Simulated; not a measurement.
# CH4BCl: two geometries relaxed, part 2 of 2

Aim: relax the geometries before and after the reaction (reductive elimination), and see whether they are two minima and how far apart in energy. Meant to form: H2–Cl3; to break: B1–H2, B1–Cl3. The start is a guess near the saddle point, from which both ends are pulled out.

RKS r2SCAN/def2-SVP.

**4. A restrained relaxation towards end B**

Springs on the bonds that form and break draw the guess towards this end; the thresholds are loose.

File input.yaml:

```yaml
crystal:
  periodic: [false, false, false]
  atoms:
    - { symbol: B, position_ang: [0.0, 0.0, 0.0] }
    - { symbol: H, position_ang: [0.5157, 0.0, 1.2908] }
    - { symbol: Cl, position_ang: [2.0511, 0.0, 0.1912] }
    - { symbol: C, position_ang: [-1.3856, 0.0, -0.8] }
    - { symbol: H, position_ang: [-1.9458, -0.9305, -0.5708] }
    - { symbol: H, position_ang: [-1.9898, 0.8797, -0.4946] }
    - { symbol: H, position_ang: [-1.1839, 0.0508, -1.8903] }
basis:
  gaussian: { orbitals: def2-SVP }
hamiltonian:
  xc: r2scan
relax:
  f_tol: 0.15
  max_steps: 25
  restrain:
    - { distance: [1, 2], at: 1.37, k: 30.0 }
    - { distance: [0, 1], at: 2.39, k: 30.0 }
    - { distance: [0, 2], at: 3.06, k: 30.0 }
```

On the command line:

```sh
$ dft run input.yaml --threads 1 --pin off --max-ram 2048MiB --backend cpu --events-out ev --progress --plain --runs-dir out
```

Output:

```text
Warning: RAYON_NUM_THREADS=1 ignored (pool sized by the plan → 1); use --threads N
The last accepted step is kept in <dir> (removed where the run ends without a failure and the disk answers)
Engine: dft, x86_64-unknown-linux-gnu
Functional definition: r2SCAN
  parameter k0 = 0.174
  parameter k1 = 0.065
  parameter a1 = 4.9479
  exchange = r2scan_x(k0 = k0, k1 = k1, a1 = a1)
  correlation = r2scan_c
739 factors; their error is unknown
mean field evaluation 1: about -14287.6089 eV, gradient 4.2e1 eV
mean field evaluation 2: about -14284.1953 eV, gradient 5.2e1 eV
mean field evaluation 4: about -14291.9083 eV, gradient 4.4e0 eV
mean field evaluation 8: about -14291.9725 eV, gradient 3.0e-2 eV
mean field evaluation 16: about -14291.9404 eV, gradient 7.3e-5 eV
mean field -14291.94040504 eV, -525.2191224602 hartree, gradient 7.3e-5 eV, S^2 0.000000; 0 other end points of the search recorded, 0 dependent functions left out
the calculation of the forces begins
reference -14291.94041305 eV, -525.2191227543 hartree; 16, 16 occupied and 50, 50 virtual orbitals, 739 factors
relax step   1: F+E_penalty+E_count = -14291.94040504 eV  Δ(F+E_penalty+E_count) = +0.000e0 eV  max|allowed force component| = 4.947e0 eV/Å  E_restraint = 34.03332291 eV  max|allowed force component, restraints' pulls added| = 3.862e1 eV/Å  Δτ_max = 0.0000 Å  (26 SCF iters, accepted)
  distance H 1 - Cl 2 = 1.8885 Å
  distance B 0 - H 1 = 1.3900 Å
  distance B 0 - Cl 2 = 2.0600 Å
these checks for a lower state are left out or cut short: starts, cluster_reference, orbital_swaps, neighbouring_geometries, increment
739 factors; their error is unknown
mean field -14289.84120548 eV, -525.1419782991 hartree, gradient 2.2e-5 eV, S^2 0.000000; 0 other end points of the search recorded, 0 dependent functions left out
the calculation of the forces begins
reference -14289.84121354 eV, -525.1419785954 hartree; 16, 16 occupied and 50, 50 virtual orbitals, 739 factors
relax step   2: F+E_penalty+E_count = -14289.84120548 eV  Δ(F+E_penalty+E_count) = +2.099e0 eV  max|allowed force component| = 8.003e0 eV/Å  E_restraint = 19.64625611 eV  max|allowed force component, restraints' pulls added| = 2.745e1 eV/Å  Δτ_max = 0.1932 Å  (36 SCF iters, accepted)
  distance H 1 - Cl 2 = 1.8431 Å
  distance B 0 - H 1 = 1.6655 Å
  distance B 0 - Cl 2 = 2.3110 Å
these checks for a lower state are left out or cut short: starts, cluster_reference, orbital_swaps, neighbouring_geometries, increment
739 factors; their error is unknown
mean field evaluation 32: about -14287.9191 eV, gradient 1.7e-5 eV
mean field -14287.91907226 eV, -525.0713412062 hartree, gradient 1.7e-5 eV, S^2 0.000000; 0 other end points of the search recorded, 0 dependent functions left out
the calculation of the forces begins
reference -14287.91908029 eV, -525.0713415011 hartree; 16, 16 occupied and 50, 50 virtual orbitals, 739 factors
relax step   3: F+E_penalty+E_count = -14287.91907226 eV  Δ(F+E_penalty+E_count) = +1.922e0 eV  max|allowed force component| = 9.781e0 eV/Å  E_restraint = 8.23652457 eV  max|allowed force component, restraints' pulls added| = 1.634e1 eV/Å  Δτ_max = 0.1947 Å  (34 SCF iters, accepted)
  distance H 1 - Cl 2 = 1.7243 Å
  distance B 0 - H 1 = 1.9376 Å
  distance B 0 - Cl 2 = 2.5921 Å
these checks for a lower state are left out or cut short: starts, cluster_reference, orbital_swaps, neighbouring_geometries, increment
739 factors; their error is unknown
mean field -14288.27162520 eV, -525.0842972876 hartree, gradient 2.1e-5 eV, S^2 0.000000; 0 other end points of the search recorded, 0 dependent functions left out
the calculation of the forces begins
reference -14288.27163324 eV, -525.0842975832 hartree; 16, 16 occupied and 50, 50 virtual orbitals, 739 factors
relax step   4: F+E_penalty+E_count = -14288.27162520 eV  Δ(F+E_penalty+E_count) = -3.526e-1 eV  max|allowed force component| = 7.873e0 eV/Å  E_restraint = 2.19075378 eV  max|allowed force component, restraints' pulls added| = 1.092e1 eV/Å  Δτ_max = 0.1978 Å  (33 SCF iters, accepted)
  distance H 1 - Cl 2 = 1.5476 Å
  distance B 0 - H 1 = 2.1578 Å
  distance B 0 - Cl 2 = 2.8139 Å
these checks for a lower state are left out or cut short: starts, cluster_reference, orbital_swaps, neighbouring_geometries, increment
739 factors; their error is unknown
mean field -14289.36484197 eV, -525.1244722632 hartree, gradient 8.2e-6 eV, S^2 0.000000; 0 other end points of the search recorded, 0 dependent functions left out
the calculation of the forces begins
reference -14289.36485005 eV, -525.1244725600 hartree; 16, 16 occupied and 50, 50 virtual orbitals, 739 factors
relax step   5: F+E_penalty+E_count = -14289.36484197 eV  Δ(F+E_penalty+E_count) = -1.093e0 eV  max|allowed force component| = 3.915e0 eV/Å  E_restraint = 0.16845060 eV  max|allowed force component, restraints' pulls added| = 2.354e0 eV/Å  Δτ_max = 0.1950 Å  (33 SCF iters, accepted)
  distance H 1 - Cl 2 = 1.3648 Å
  distance B 0 - H 1 = 2.3272 Å
  distance B 0 - Cl 2 = 2.9748 Å
these checks for a lower state are left out or cut short: starts, cluster_reference, orbital_swaps, neighbouring_geometries, increment
739 factors; their error is unknown
mean field -14289.99790543 eV, -525.1477369161 hartree, gradient 8.7e-6 eV, S^2 0.000000; 0 other end points of the search recorded, 0 dependent functions left out
the calculation of the forces begins
reference -14289.99791362 eV, -525.1477372171 hartree; 16, 16 occupied and 50, 50 virtual orbitals, 739 factors
relax step   6: F+E_penalty+E_count = -14289.99790543 eV  Δ(F+E_penalty+E_count) = -6.331e-1 eV  max|allowed force component| = 1.244e0 eV/Å  E_restraint = 0.02068822 eV  max|allowed force component, restraints' pulls added| = 1.540e0 eV/Å  Δτ_max = 0.1945 Å  (33 SCF iters, accepted)
  distance H 1 - Cl 2 = 1.3532 Å
  distance B 0 - H 1 = 2.3901 Å
  distance B 0 - Cl 2 = 3.0931 Å
these checks for a lower state are left out or cut short: starts, cluster_reference, orbital_swaps, neighbouring_geometries, increment
739 factors; their error is unknown
mean field -14290.36855701 eV, -525.1613581106 hartree, gradient 1.0e-5 eV, S^2 0.000000; 0 other end points of the search recorded, 0 dependent functions left out
the calculation of the forces begins
reference -14290.36856518 eV, -525.1613584107 hartree; 16, 16 occupied and 50, 50 virtual orbitals, 739 factors
relax step   7: F+E_penalty+E_count = -14290.36855701 eV  Δ(F+E_penalty+E_count) = -3.707e-1 eV  max|allowed force component| = 1.097e0 eV/Å  E_restraint = 0.12866486 eV  max|allowed force component, restraints' pulls added| = 3.040e0 eV/Å  Δτ_max = 0.1914 Å  (28 SCF iters, accepted)
  distance H 1 - Cl 2 = 1.3367 Å
  distance B 0 - H 1 = 2.4139 Å
  distance B 0 - Cl 2 = 3.1430 Å
these checks for a lower state are left out or cut short: starts, cluster_reference, orbital_swaps, neighbouring_geometries, increment
739 factors; their error is unknown
mean field evaluation 64: about -14290.2887 eV, gradient 6.8e0 eV
mean field -14290.44779739 eV, -525.1642701407 hartree, gradient 1.6e-5 eV, S^2 0.000000; 0 other end points of the search recorded, 0 dependent functions left out
the calculation of the forces begins
reference -14290.44780550 eV, -525.1642704386 hartree; 16, 16 occupied and 50, 50 virtual orbitals, 739 factors
relax step   8: F+E_penalty+E_count = -14290.44779739 eV  Δ(F+E_penalty+E_count) = -7.924e-2 eV  max|allowed force component| = 8.856e-1 eV/Å  E_restraint = 0.02755711 eV  max|allowed force component, restraints' pulls added| = 2.429e-1 eV/Å  Δτ_max = 0.1997 Å  (27 SCF iters, accepted)
  distance H 1 - Cl 2 = 1.3364 Å
  distance B 0 - H 1 = 2.3741 Å
  distance B 0 - Cl 2 = 3.0813 Å
these checks for a lower state are left out or cut short: starts, cluster_reference, orbital_swaps, neighbouring_geometries, increment
739 factors; their error is unknown
mean field -14290.47855953 eV, -525.1654006286 hartree, gradient 2.5e-5 eV, S^2 0.000000; 0 other end points of the search recorded, 0 dependent functions left out
the calculation of the forces begins
reference -14290.47856756 eV, -525.1654009235 hartree; 16, 16 occupied and 50, 50 virtual orbitals, 739 factors
relax step   9: F+E_penalty+E_count = -14290.47855953 eV  Δ(F+E_penalty+E_count) = -3.076e-2 eV  max|allowed force component| = 9.101e-1 eV/Å  E_restraint = 0.02562173 eV  max|allowed force component, restraints' pulls added| = 6.231e-1 eV/Å  Δτ_max = 0.1484 Å  (26 SCF iters, accepted)
  distance H 1 - Cl 2 = 1.3392 Å
  distance B 0 - H 1 = 2.3836 Å
  distance B 0 - Cl 2 = 3.0868 Å
these checks for a lower state are left out or cut short: starts, cluster_reference, orbital_swaps, neighbouring_geometries, increment
739 factors; their error is unknown
mean field -14290.49679556 eV, -525.1660707901 hartree, gradient 7.8e-6 eV, S^2 0.000000; 0 other end points of the search recorded, 0 dependent functions left out
the calculation of the forces begins
reference -14290.49680356 eV, -525.1660710843 hartree; 16, 16 occupied and 50, 50 virtual orbitals, 739 factors
relax step  10: F+E_penalty+E_count = -14290.49679556 eV  Δ(F+E_penalty+E_count) = -1.824e-2 eV  max|allowed force component| = 8.738e-1 eV/Å  E_restraint = 0.02198970 eV  max|allowed force component, restraints' pulls added| = 2.077e-1 eV/Å  Δτ_max = 0.0938 Å  (28 SCF iters, accepted)
  distance H 1 - Cl 2 = 1.3383 Å
  distance B 0 - H 1 = 2.3785 Å
  distance B 0 - Cl 2 = 3.0781 Å
these checks for a lower state are left out or cut short: starts, cluster_reference, orbital_swaps, neighbouring_geometries, increment
739 factors; their error is unknown
mean field -14290.50124162 eV, -525.1662341797 hartree, gradient 1.0e-5 eV, S^2 0.000000; 0 other end points of the search recorded, 0 dependent functions left out
the calculation of the forces begins
reference -14290.50124980 eV, -525.1662344804 hartree; 16, 16 occupied and 50, 50 virtual orbitals, 739 factors
relax step  11: F+E_penalty+E_count = -14290.50124162 eV  Δ(F+E_penalty+E_count) = -4.446e-3 eV  max|allowed force component| = 1.009e0 eV/Å  E_restraint = 0.02182338 eV  max|allowed force component, restraints' pulls added| = 1.001e0 eV/Å  Δτ_max = 0.1947 Å  (27 SCF iters, accepted)
  distance H 1 - Cl 2 = 1.3469 Å
  distance B 0 - H 1 = 2.3936 Å
  distance B 0 - Cl 2 = 3.0901 Å
these checks for a lower state are left out or cut short: starts, cluster_reference, orbital_swaps, neighbouring_geometries, increment
739 factors; their error is unknown
mean field evaluation 96: about -14290.5142 eV, gradient 4.0e-4 eV
mean field -14290.51424939 eV, -525.1667122067 hartree, gradient 8.9e-6 eV, S^2 0.000000; 0 other end points of the search recorded, 0 dependent functions left out
the calculation of the forces begins
reference -14290.51425755 eV, -525.1667125066 hartree; 16, 16 occupied and 50, 50 virtual orbitals, 739 factors
relax step  12: F+E_penalty+E_count = -14290.51424939 eV  Δ(F+E_penalty+E_count) = -1.301e-2 eV  max|allowed force component| = 8.656e-1 eV/Å  E_restraint = 0.01697450 eV  max|allowed force component, restraints' pulls added| = 6.275e-2 eV/Å  Δτ_max = 0.0423 Å  (28 SCF iters, accepted)
  distance H 1 - Cl 2 = 1.3397 Å
  distance B 0 - H 1 = 2.3783 Å
  distance B 0 - Cl 2 = 3.0689 Å
739 factors; their error is unknown
mean field -14290.51424939 eV, -525.1667122067 hartree, gradient 8.9e-6 eV, S^2 0.000000; 1 other end points of the search recorded, 0 dependent functions left out
the calculation of the forces begins
reference -14290.51425755 eV, -525.1667125066 hartree; 16, 16 occupied and 50, 50 virtual orbitals, 739 factors
Total energy: -14290.51425755 eV, -525.1667125066 hartree
Atom 0 at    -0.905228     0.008590     0.589825 Å, force     0.109600     0.026009     0.199594 eV/Å
Atom 1 at     1.377036     0.018882     1.258705 Å, force     0.173612    -0.044644    -0.865602 eV/Å
Atom 2 at     2.132194    -0.031056     0.153187 Å, force    -0.276918     0.035071     0.719107 eV/Å
Atom 3 at    -1.513067     0.004493    -0.814689 Å, force     0.022694    -0.004797    -0.047448 eV/Å
Atom 4 at    -2.090329    -0.928526    -0.948729 Å, force    -0.015196    -0.026111    -0.015309 eV/Å
Atom 5 at    -2.204142     0.860351    -0.918084 Å, force    -0.020660     0.021265     0.008596 eV/Å
Atom 6 at    -0.734765     0.067267    -1.593915 Å, force     0.006868    -0.006794     0.001062 eV/Å
Dipole moment:    -0.397015     0.006510    -0.366644 e Å
```

It took 25 s on 1 thread of AMD EPYC 7R43 (Zen 3), shared host; peak memory 0.15 GiB.

Step by step:

| step | energy from step 1 (eV) | largest force component (eV/Å) |
| --- | --- | --- |
| 1 | 0.0000 | 4.9472 |
| 2 | 2.0992 | 8.0033 |
| 3 | 4.0213 | 9.7807 |
| 4 | 3.6688 | 7.8733 |
| 5 | 2.5756 | 3.9153 |
| 6 | 1.9425 | 1.2441 |
| 7 | 1.5718 | 1.0968 |
| 8 | 1.4926 | 0.8856 |
| 9 | 1.4618 | 0.9101 |
| 10 | 1.4436 | 0.8738 |
| 11 | 1.4392 | 1.0088 |
| 12 | 1.4262 | 0.8656 |

Step 1 is the start. Energies and forces in the table leave out the springs, which the log lists apart; the run stops on the force with the springs' pull added.

After: Bond lengths: H2–Cl3 1.340 Å, B1–C4 1.530 Å, C4–H5 1.105 Å, C4–H6 1.105 Å, C4–H7 1.103 Å. Angles: B1–C4–H5 108.7°, B1–C4–H6 109.4°, B1–C4–H7 111.6°, H5–C4–H6 108.4°, H5–C4–H7 109.3°, H6–C4–H7 109.3°.

Pairs that crossed the distance rule for bonds on the way: came closer H2–Cl3; moved apart B1–Cl3.

**5. Relaxing end B**

It starts where the restrained run ended.

File input.yaml:

```yaml
crystal:
  periodic: [false, false, false]
  atoms:
    - { symbol: B, position_ang: [-0.905228, 0.00859, 0.589825] }
    - { symbol: H, position_ang: [1.377036, 0.018882, 1.258705] }
    - { symbol: Cl, position_ang: [2.132194, -0.031056, 0.153187] }
    - { symbol: C, position_ang: [-1.513067, 0.004493, -0.814689] }
    - { symbol: H, position_ang: [-2.090329, -0.928526, -0.948729] }
    - { symbol: H, position_ang: [-2.204142, 0.860351, -0.918084] }
    - { symbol: H, position_ang: [-0.734765, 0.067267, -1.593915] }
basis:
  gaussian: { orbitals: def2-SVP }
hamiltonian:
  xc: r2scan
relax:
  f_tol: 0.03
  max_steps: 50
```

On the command line:

```sh
$ dft run input.yaml --threads 1 --pin off --max-ram 2048MiB --backend cpu --events-out ev --progress --plain --runs-dir out
```

Output, cut to the lines that bear on the results:

```text
Warning: RAYON_NUM_THREADS=1 ignored (pool sized by the plan → 1); use --threads N
[...]
[... 1 set-up line as earlier in the session ...]
[...]
739 factors; their error is unknown
[...]
mean field -14290.51425057 eV, -525.1667122500 hartree, gradient 2.1e-5 eV, S^2 0.000000; 0 other end points of the search recorded, 0 dependent functions left out
[...]
reference -14290.51425870 eV, -525.1667125488 hartree; 16, 16 occupied and 50, 50 virtual orbitals, 739 factors
relax step   1: F+E_penalty+E_count = -14290.51425057 eV  Δ(F+E_penalty+E_count) = +0.000e0 eV  max|allowed force component| = 8.656e-1 eV/Å  Δτ_max = 0.0000 Å  (26 SCF iters, accepted)
[...]
relax step   5: F+E_penalty+E_count = -14291.01863991 eV  Δ(F+E_penalty+E_count) = -1.525e-1 eV  max|allowed force component| = 1.276e0 eV/Å  Δτ_max = 0.1950 Å  (37 SCF iters, accepted)
[...]
mean field -14295.03191027 eV, -525.3327331819 hartree, gradient 9.2e-6 eV, S^2 0.000000; 1 other end points of the search recorded, 0 dependent functions left out
[...]
reference -14295.03191800 eV, -525.3327334657 hartree; 16, 16 occupied and 50, 50 virtual orbitals, 739 factors
Total energy: -14295.03191800 eV, -525.3327334657 hartree
Atom 0 at     0.024965     0.005459     0.266534 Å, force    -0.000441    -0.003347    -0.000799 eV/Å
Atom 1 at    -0.170509     0.008982     1.457503 Å, force    -0.000413     0.000176     0.002271 eV/Å
Atom 2 at     1.714730    -0.018747    -0.231235 Å, force     0.001878     0.001604    -0.000868 eV/Å
Atom 3 at    -1.130815     0.008326    -0.770622 Å, force     0.001366     0.001892     0.001591 eV/Å
Atom 4 at    -1.740966    -0.901278    -0.616472 Å, force    -0.002100     0.000101     0.001167 eV/Å
Atom 5 at    -1.819465     0.845277    -0.557080 Å, force    -0.002225     0.000585     0.000216 eV/Å
Atom 6 at    -0.816241     0.051982    -1.822327 Å, force     0.001936    -0.001011    -0.003578 eV/Å
Dipole moment:    -0.275860    -0.002226    -0.058004 e Å
```

Wall time 37 s (1 thread of AMD EPYC 7R43 (Zen 3), shared host); peak memory 0.14 GiB.

Step by step:

| step | energy from step 1 (eV) | largest force component (eV/Å) |
| --- | --- | --- |
| 1 | 0.0000 | 0.8656 |
| 2 | -0.0808 | 0.6535 |
| 3 | -0.1974 | 0.3648 |
| 4 | -0.3519 | 1.0491 |
| 5 | -0.5044 | 1.2757 |
| 6 | -0.6365 | 1.1732 |
| 7 | -1.0177 | 1.2396 |
| 8 | -1.6335 | 2.5636 |
| 9 | -2.4920 | 3.7640 |
| 10 | -3.3916 | 3.2224 |
| 11 | -4.3226 | 1.3159 |
| 12x | -3.7887 | 5.1291 |
| 13 | -4.4891 | 0.2911 |
| 14 | -4.5153 | 0.1415 |
| 15 | -4.5159 | 0.0865 |
| 16 | -4.5176 | 0.0327 |
| 17 | -4.5177 | 0.0036 |

Step 1 is the start. 1 step was tried and not accepted (marked x).

After: Bond lengths: B1–H2 1.207 Å, B1–Cl3 1.762 Å, B1–C4 1.553 Å, C4–H5 1.106 Å, C4–H6 1.105 Å, C4–H7 1.099 Å. Angles: H2–B1–Cl3 115.7°, H2–B1–C4 122.6°, Cl3–B1–C4 121.7°, B1–C4–H5 108.4°, B1–C4–H6 109.6°, B1–C4–H7 115.2°, H5–C4–H6 104.6°, H5–C4–H7 108.9°, H6–C4–H7 109.5°.

Pairs that crossed the distance rule for bonds on the way: came closer B1–H2, B1–Cl3; moved apart H2–Cl3.

**6. Summary of results**

The summary covers parts 1 to 2.

| quantity | value |
| --- | --- |
| end A | 6 moves, 0.039 eV lower |
| end B | 15 moves, 4.518 eV lower |
| largest difference between the ends | 0.01 Å |
| end B relative to end A | +0.000 eV |

**Reading.** Both starts fell into the same minimum (no atom differs by more than 0.01 Å), so from this start no second minimum was found and no band was run; another arrangement could still be one.
